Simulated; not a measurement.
Computed with an electronic-structure code on PBE0-D4/def2-TZVP structures; ΔE is electronic, products minus reactants. CCSD(T)/CBS adds triple-zeta CCSD(T) − MP2 to the extrapolated MP2 energy (def2 sets, frozen cores). This one scheme is used for every species. DFT in def2-TZVPP. One conformer a species, not always the lowest.

Reaction (substitution at a C–C bond): `CCCC(C)O` + `[NH2][AlH2]` → `C[NH][AlH2]` + `CCC(C)O`

`CCCC(C)O`:

Cartesian coordinates in Å:
```
C -2.359 0.509 -0.773
C -1.178 0.312 0.161
C 0.139 0.168 -0.584
C 1.370 0.093 0.307
C 1.399 -1.134 1.188
O 2.555 0.050 -0.474
H -3.296 0.605 -0.221
H -2.236 1.412 -1.379
H -2.462 -0.336 -1.460
H -1.111 1.159 0.854
H -1.350 -0.575 0.780
H 0.118 -0.724 -1.223
H 0.255 1.028 -1.258
H 1.386 0.988 0.950
H 2.332 -1.165 1.753
H 1.338 -2.039 0.577
H 0.569 -1.133 1.897
H 2.531 0.781 -1.097
```

`[NH2][AlH2]`:

Z-matrix (Å, degrees):
```
N
Al 1 1.766
H 1 1.007 2 124.9
H 1 1.007 2 124.9 3 180.0
H 2 1.583 1 117.9 3 -180.0
H 2 1.583 1 117.9 3 0.0
```

`C[NH][AlH2]`:

```xyz
9

C    -0.158    1.243   -0.249
N     0.315    0.069    0.453
Al    0.028   -1.633    0.071
H     0.664    1.860   -0.631
H    -0.786    1.881    0.384
H    -0.763    0.942   -1.107
H     0.878    0.311    1.256
H     0.681   -2.716    1.025
H    -0.859   -1.957   -1.201
```

`CCC(C)O`:

```xyz
15

C    -0.477    1.866    0.034
C     0.314    0.636    0.444
C    -0.014   -0.603   -0.379
C     0.799   -1.802    0.051
O    -1.378   -0.973   -0.254
H    -0.168    2.744    0.605
H    -0.334    2.095   -1.027
H    -1.549    1.738    0.212
H     0.131    0.406    1.499
H     1.385    0.839    0.343
H     0.208   -0.383   -1.436
H     0.590   -2.042    1.096
H     1.867   -1.602   -0.054
H     0.545   -2.672   -0.557
H    -1.919   -0.247   -0.575
```

```json
{"species": "`CCCC(C)O`", "BLYP energy (Eh)": "-272.95064"}
{"species": "`[NH2][AlH2]`", "BLYP energy (Eh)": "-299.62246"}
{"species": "`C[NH][AlH2]`", "BLYP energy (Eh)": "-338.91099"}
{"species": "`CCC(C)O`", "BLYP energy (Eh)": "-233.64995"}
```

Question: Work out ΔE.

Answer: ΔE = (-338.91099) + (-233.64995) − (-272.95064) − (-299.62246) = 0.01216 Eh = +31.9 kJ/mol. CCSD(T)/CBS gives +42.8 kJ/mol.

Largest T1 diagnostic among the species: 0.012.

Leaving LDA and LC-ωPBE aside and taking each functional with its dispersion term where it has one, the values, not all of them listed here, spread over 7.4 kJ/mol, from BLYP-D4 to PBE-QIDH. In def2-TZVPP, CCSD(T) changes the Hartree–Fock value by +3.5 kJ/mol (the triples alone add −0.0 kJ/mol) and MP2 changes it by +6.4 kJ/mol.

Wall-clock times of runs on species here (6 to 18 atoms): BLYP-D4/def2-TZVPP single point (4 runs), 1.4 to 2.6 s each on 2 to 4 threads, plus one NVIDIA H100 GPU for one of the runs; PBE0-D4/def2-TZVPP single point (4 runs), 1.5 to 4.1 s each on 2 to 4 threads, plus one NVIDIA H100 GPU for one of the runs; PBE0-D4/def2-TZVP relaxation (4 runs), 10 to 17 s each on 2 to 4 threads, plus one NVIDIA H100 GPU for one of the runs; PBE0-D4/def2-TZVP vibrational analysis (3 runs), 46 s to 2.1 min each on 2 to 4 threads. They ran on AMD EPYC 7R13 or Intel Xeon 6975P-C (where recorded). Some hosts and some GPUs were shared with other jobs. The program was a development build.
